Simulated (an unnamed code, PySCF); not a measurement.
Pair of molecules: HF (SMILES F) (first 2 atoms) with CH4 (SMILES C); geometry from B3LYP-D3(BJ)/def2-TZVP, rigid monomers moved along the line of their centres of mass till H2···C3 is 2.64 Å.
(charge 0, multiplicity 1):
```xyz
7

F     -0.30931    -0.02403    -0.31729
H     -0.24904    -0.01130     0.60756
C     -0.01255    -0.03315     3.23382
H     -0.21582     0.98322     2.89403
H      0.06488    -0.02653     4.31948
H     -0.82741    -0.69889     2.94694
H      0.93036    -0.38935     2.81788
```

Interaction energies are E(AB) − E(A) − E(B) at the monomers' geometry in the complex; basis-set methods are counterpoise corrected.

Correlated levels freeze the cores. CBS(a, b) extrapolates the correlation energy as X⁻³ and adds the Hartree–Fock energy of set b.

Run with the unnamed code; PySCF for the dispersion terms. Each number belongs to the level named beside it.

Question: What interaction energy does PBE0/def2-TZVPPD give?

Answer: -1.2 kcal/mol
